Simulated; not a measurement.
Program: an electronic-structure code.

Input file:

```yaml
crystal:
  periodic: [false, false, false]
  atoms:
    - { symbol: B, position_ang: [0.001913, -0.014642, -0.176777] }
    - { symbol: H, position_ang: [-0.118243, -0.026079, 0.990129] }
    - { symbol: C, position_ang: [1.457345, 0.019, -0.73979] }
    - { symbol: H, position_ang: [1.82903, -0.975927, -0.883864] }
    - { symbol: H, position_ang: [1.655661, 0.434399, -1.659018] }
    - { symbol: H, position_ang: [2.155791, 0.431738, 0.144123] }
    - { symbol: C, position_ang: [-1.257831, -0.120258, -0.921324] }
    - { symbol: H, position_ang: [-1.904743, -0.805872, -0.433785] }
    - { symbol: H, position_ang: [-1.703112, 0.754745, -0.513463] }
    - { symbol: H, position_ang: [-1.295755, -0.272528, -2.014146] }
basis:
  gaussian: { orbitals: def2-SVP }
hamiltonian:
  xc: pbe
  dispersion: d4
md:
  timestep: 2.5
  n_steps: 25
  ensemble: npt_langevin
  temperature: 700.0
  initial_velocities: maxwell_boltzmann
  seed: 666892
  pressure: 1.0
```

Run as:

```bash
$ dft run input.yaml --threads 2 --pin off --max-ram 3072MiB --backend cpu --events-out ev --progress --plain --runs-dir out
```

Question: Does this input run?

Answer: The input was rejected before any iteration.

```
Error: invalid value for `basis.gaussian`: such a run doesn't read md.pressure; remove what it names
```

Timing: the PBE-D4/def2-SVP dynamics run behind this (10 atoms in its input) lasted 0.02 s of wall time on 2 threads of Arm Neoverse V1. The host was shared with other jobs. The program was a development build.
